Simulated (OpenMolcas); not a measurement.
# A workflow on C2H5Si (SMILES C=C[SiH2])

Aim: a single-point energy (ROHF/ANO-R0), then the energy (CASSCF(3,3)/ANO-R1), then the energy along one coordinate (CASPT2(3,3)/ANO-R1), then the energy along one coordinate (SC-NEVPT2(3,3)/ANO-R1), then an energy scan (MC-PDFT[tPBE](3,3)/ANO-R1) of C2H5Si. 

Program for the calculation: OpenMolcas 26.06.

**1. The molecule**

The species is C2H5Si (8 atoms), meant as a doublet with charge 0. SMILES: `C=C[SiH2]`. Geometry: relaxed at PBE0-D4/def2-TZVP.

Bond lengths: C1–C2 1.338 Å, C2–Si3 1.837 Å, C1–H4 1.086 Å, C1–H5 1.086 Å, C2–H6 1.089 Å, Si3–H7 1.487 Å, Si3–H8 1.487 Å. Angles: C1–C2–Si3 124.1°, C1–C2–H6 118.0°, Si3–C2–H6 117.8°, C2–C1–H4 121.8°, C2–C1–H5 122.0°, C2–Si3–H7 112.1°, C2–Si3–H8 113.3°, H4–C1–H5 116.2°, H7–Si3–H8 112.2°.

**2. A single-point energy at ROHF/ANO-R0 (sfX2C) (run 1)**

Input file coord.xyz:

```xyz
8

C     -0.408600     0.930200    -0.877900
C     -0.357700     0.348900     0.326600
Si     0.886400    -0.913500     0.807600
H      0.266200     0.644900    -1.679900
H     -1.129000     1.708400    -1.111700
H     -1.056700     0.689200     1.089200
H      1.531500    -1.544100    -0.375100
H      0.360000    -1.921200     1.765400
```

Input file step1.input:

```
* C2H5Si Hartree-Fock
&GATEWAY
Coord=coord.xyz
Basis=ANO-R0
Group=NoSym
&SEWARD
&SCF
UHF
Spin=2
PrOrbitals=0
&RASSCF
FileOrb=$Project.UnaOrb
Spin=2
Nactel=1 0 0
Inactive=15
Ras2=1
OutOrbitals=Canonical
OrbListing=Nothing
```

Launch:

```console
$ export MOLCAS_MEM=1860
$ pymolcas step1.input > step1.log
```

What it wrote, cut to the lines that bear on the results:

```text
--- Start Module: gateway ---
[...]
--- Stop Module: gateway /rc=_RC_ALL_IS_WELL_ ---
[...]
      Basis functions           24
[...]
--- Start Module: scf ---
[...]
       Convergence after  16 Iterations
[...]
::    Total SCF energy                               -367.6264343707
[...]
      Total spin, S                                     0.6138314149
[...]
--- Stop Module: scf /rc=_RC_ALL_IS_WELL_ ---
--- Start Module: rasscf ---
[...]
      Number of active orbitals                  1
[...]
      Spin quantum number                      0.5
[...]
      Active orbitals                            1
[...]
      Number of CSFs                             1
[...]
      Number of root(s) required                 1
[...]
      Convergence after 11 iterations
[...]
      printout of CI-coefficients larger than  0.05 for root  1
      energy=    -367.616804
      conf/sym  1     Coeff  Weight
             1  u   1.00000 1.00000
      Natural orbitals and occupation numbers for root  1
      sym 1:   1.000000
      ************************************************************************************************************************
      *                                                    Final results                                                     *
[...]
::    RASSCF root number  1 Total energy:   -367.61680378
[...]
      Total electronic charge=   31.000000
      Total            charge=   -0.000000
[...]
      Dipole Moment (debye):
      Origin of the operator (angstrom)=    0.2732   -0.1865    0.2747
                   X= -4.0086E-01               Y=  1.5608E+00               Z=  1.0138E-01           Total=  1.6146E+00
      Quadrupole Moment (debye*angstrom):
[...]
--- Stop Module: rasscf /rc=_RC_ALL_IS_WELL_ ---
[...]
```

Wall time 2.2 s (1 thread of Intel Xeon 6975P-C (Granite Rapids), shared host); peak memory 0.38 GiB.

**3. A single-point energy at CASSCF(3,3)/ANO-R1 (sfX2C, RICD fitting) (run 2)**

coord.xyz is that of step 2.

Input file step2.inp:

```
&gateway
 coord = coord.xyz
 basis = ANO-R0
 group = NoSym

&seward

&rasscf
 fileorb = $CurrDir/step1.RasOrb
 alter = 2
 1 13 15
 1 17 19
 spin = 2
 nactel = 3 0 0
 inactive = 14
 ras2 = 3
 orblisting = Nothing
>>> COPY $Project.RunFile RUNFIL1
>>> COPY $Project.RasOrb INPORB

&gateway
 coord = coord.xyz
 basis = ANO-R1
 group = NoSym
 ricd

&seward
>>> COPY $Project.RunFile RUNFIL2

&expbas

&rasscf
 fileorb = $Project.ExpOrb
 spin = 2
 nactel = 3 0 0
 inactive = 14
 ras2 = 3
 orblisting = Nothing
```

Launch:

```console
$ export MOLCAS_MEM=1860
$ pymolcas step2.inp > step2.log
```

What it wrote, cut to the lines that bear on the results:

```text
--- Start Module: gateway ---
[...]
      Basis functions           24
[...]
      Number of active orbitals                  3
[...]
      Spin quantum number                      0.5
[...]
      Active orbitals                            3
[...]
      Number of CSFs                             8
[...]
      Number of root(s) required                 1
[...]
      Convergence after 29 iterations
[...]
      Natural orbitals and occupation numbers for root  1
      sym 1:   1.894126   0.999443   0.106431
      ************************************************************************************************************************
      *                                                    Final results                                                     *
[...]
::    RASSCF root number  1 Total energy:   -367.65291887
[...]
      Basis functions           71
[...]
--- Start Module: expbas ---
[...]
      Convergence after 15 iterations
[...]
::    RASSCF root number  1 Total energy:   -368.20236766
[...]
      Dipole Moment (debye):
      Origin of the operator (angstrom)=    0.2732   -0.1865    0.2747
                   X= -4.7019E-01               Y=  5.6460E-01               Z= -3.0791E-01           Total=  7.9666E-01
      Quadrupole Moment (debye*angstrom):
[...]
```

Wall time 5.4 s (1 thread of Intel Xeon 6975P-C (Granite Rapids), shared host); peak memory 0.37 GiB.

(Continued in part 2 of 4.)
